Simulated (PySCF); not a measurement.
PySCF input (CCSD(T)/cc-pVDZ):

```python
from pyscf import gto, scf, mp, cc as ccmod

mol = gto.M(
    atom='''
    F     0.00000000    0.00000000    0.00000000
    ''',
    basis='cc-pvdz',
    charge=0,
    spin=1,
    symmetry='D2h',
    verbose=4,
)

mf = scf.UHF(mol)
mf.conv_tol = 1e-10
mf.max_cycle = 100
mf.kernel()
mp2 = mp.MP2(mf, frozen=1).run()
cc = ccmod.CCSD(mf, frozen=1)
cc.max_cycle = 100
cc.kernel()
et = cc.ccsd_t()
print(f'E(CCSD(T)) = {cc.e_tot + et:.9f}')
```

End of the output:

```
Extra cycle  E= -99.3752403031293  delta_E= 2.84e-14  |g|= 3.48e-08  |ddm|= 8.65e-08
converged SCF energy = -99.3752403031293  <S^2> = 0.75200587  2S+1 = 2.0020049

******** <class 'pyscf.mp.ump2.UMP2'> ********
nocc = (np.int64(4), np.int64(3)), nmo = (13, 13)
frozen orbitals 1
E(UMP2) = -99.5158403717258  E_corr = -0.140600068596566
E(SCS-UMP2) = -99.5129937771472  E_corr = -0.13775347401798
E_corr(same-spin) = -0.0357307018821912
E_corr(oppo-spin) = -0.104869366714375

******** <class 'pyscf.cc.uccsd.UCCSD'> ********
CC2 = 0
CCSD nocc = (np.int64(4), np.int64(3)), nmo = (13, 13)
frozen orbitals 1
max_cycle = 100
direct = 0
conv_tol = 1e-07
conv_tol_normt = 1e-06
diis_space = 6
diis_start_cycle = 0
diis_start_energy_diff = 1e+09
Init t2, MP2 energy = -0.140600068804624
Init E_corr(UCCSD) = -0.140600068804624
cycle = 1  E_corr(UCCSD) = -0.149319717822437  dE = -0.00871964902  norm(t1,t2) = 0.0186346
cycle = 2  E_corr(UCCSD) = -0.150864876952438  dE = -0.00154515913  norm(t1,t2) = 0.00535786
cycle = 3  E_corr(UCCSD) = -0.151465685342673  dE = -0.00060080839  norm(t1,t2) = 0.00222329
cycle = 4  E_corr(UCCSD) = -0.151448585050276  dE = 1.71002924e-05  norm(t1,t2) = 0.000540578
cycle = 5  E_corr(UCCSD) = -0.151447999585861  dE = 5.85464414e-07  norm(t1,t2) = 8.89077e-05
cycle = 6  E_corr(UCCSD) = -0.15144961898183  dE = -1.61939597e-06  norm(t1,t2) = 1.59495e-05
cycle = 7  E_corr(UCCSD) = -0.151449546006831  dE = 7.29749985e-08  norm(t1,t2) = 2.01935e-06
cycle = 8  E_corr(UCCSD) = -0.151449560534175  dE = -1.45273438e-08  norm(t1,t2) = 4.13599e-07
UCCSD converged
E(UCCSD) = -99.52668986366344  E_corr = -0.1514495605341749
UCCSD(T) correction = -0.000884219821233635
E(CCSD(T)) = -99.527574083
```
